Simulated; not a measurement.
System: CH₃BFS, net charge 0, doublet state. It need not be the lowest isomer of its formula. 
Structure (B3LYP-D3(BJ)/def2-TZVP minimum search):
SMILES: CS[B]F
```xyz
7

C     -1.9048    -0.0693     0.3445
S     -0.3509     0.4543    -0.4678
B      0.8628    -0.4902     0.4372
F      2.1529    -0.4363     0.1959
H     -2.0518    -1.1388     0.2249
H     -1.8882     0.1952     1.3979
H     -2.7074     0.4687    -0.1554
```
Charge 0, spin multiplicity 2.


Wanted: enthalpy of formation at 298 K (from the atomisation energy, B3LYP-D3(BJ)/def2-TZVP harmonic zero-point and thermal terms from the program, and the atoms' enthalpies of formation in the G2/97 table, which holds older values for B and Si; no spin-orbit terms, and no core term in the frozen-core levels), in eV. Valence correlation only, unless marked. Open shells are spin-unrestricted. Spin-orbit coupling is left out. Non-relativistic. The coupled-cluster limit lacks core correlation, which all-electron functionals hold. CBS marks a two-point X^-3 extrapolation of the correlation energy; Hartree-Fock from the larger set.

| level | program | enthalpy of formation at 298 K (eV) | minus last row |
|---|---|---|---|
| r2SCAN-D3(BJ)/def2-TZVPD | unnamed code + dftd3 | -2.41 | -0.53 |
| B3LYP-D3(BJ)/def2-TZVPD | unnamed code + dftd3 | -2.02 | -0.14 |
| B3LYP/def2-TZVPD | unnamed code | -1.79 | 0.09 |
| PBE0-D3(BJ)/def2-TZVP | unnamed code + dftd3 | -2.29 | -0.41 |
| PBE0-D4/def2-TZVPD | unnamed code + dftd4 | -2.27 | -0.39 |
| CAM-B3LYP-D3(BJ)/def2-TZVPD | unnamed code + dftd3 | -2.07 | -0.19 |
| CAM-B3LYP-D4/def2-TZVPD | unnamed code + dftd4 | -2.07 | -0.19 |
| B2GP-PLYP/def2-TZVPD | unnamed code | -1.63 | 0.25 |
| MP2/cc-pV(T+d)Z | unnamed code | -1.90 | -0.02 |
| RI-MP2/cc-pV(Q+d)Z | unnamed code | -2.32 | -0.44 |
| SCS-MP2/cc-pV(Q+d)Z | unnamed code | -1.95 | -0.07 |
| CCSD/STO-3G | unnamed code | -2.23 | -0.35 |
| CCSD/6-31G | unnamed code | 3.13 | 5.01 |
| CCSD(T)/cc-pV(Q+d)Z | unnamed code | -1.60 | 0.28 |
| CCSD(T)/CBS(cc-pV(T+d)Z,cc-pV(Q+d)Z) | unnamed code | -1.88 | 0.00 |
